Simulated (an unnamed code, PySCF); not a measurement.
## Zinc-blende AlAs: smallest direct gap on the k points sampled by level of theory

No measured gap is given here.

| level (code) | value (eV) | cell (Å³/atom) |
|---|---|---|
| LDA+SOC (unnamed code) | 1.75 | 22.68 |
| PBE+SOC (unnamed code) | 1.96 | 22.68 |
| PBEsol+SOC (unnamed code) | 1.86 | 22.68 |
| revPBE (unnamed code) | 1.75 | 23.89 |
| RPBE (unnamed code) | 2.19 | 22.68 |
| PBE-D4 (unnamed code) | 2.04 | 22.71 |
| B3LYP (VWN-RPA form) (unnamed code) | 3.28 | 22.68 |
| dielectric-dependent PBE hybrid (unnamed code) | 2.68 | 22.68 |
| HSE06+SOC (unnamed code) | 2.84 | 22.68 |
| Hartree–Fock (unnamed code) | 9.07 | 22.68 |
| G0W0@Hartree–Fock (PySCF) | 4.72 ± 0.09 | 22.68 |
| G0W0@PBE (PySCF) | 2.87 ± 0.08 | 22.68 |

At these levels the smallest gap is indirect and lower: LDA+SOC 1.25, PBE+SOC 1.35, PBEsol+SOC 1.23, revPBE 1.59, RPBE 1.52, PBE-D4 1.45, B3LYP (VWN-RPA form) 2.74, dielectric-dependent PBE hybrid 1.98, HSE06+SOC 1.97, Hartree–Fock 7.36, G0W0@Hartree–Fock 3.61, G0W0@PBE 2.12 eV. Computed values are for a static lattice. Spin–orbit coupling is included only where a level's name says +SOC; with heavier elements it mostly lowers gaps and can invert bands.  The dielectric-dependent PBE hybrid took an exact-exchange fraction of 0.108 (1/ε∞ as computed). A ± on a computed value is a rough bar: the spread of its extrapolation, a floor set from checks against published values, or a statistical error. Values are at the measured cell; revPBE at the level's own equilibrium cell; PBE-D4 at the level's own relaxed cell. Cutoffs and k meshes differ between the levels. The unnamed code's density-functional and Hartree–Fock values are scalar-relativistic unless marked +SOC, with PAW data made under PBE.

The unnamed code is a first-principles code.
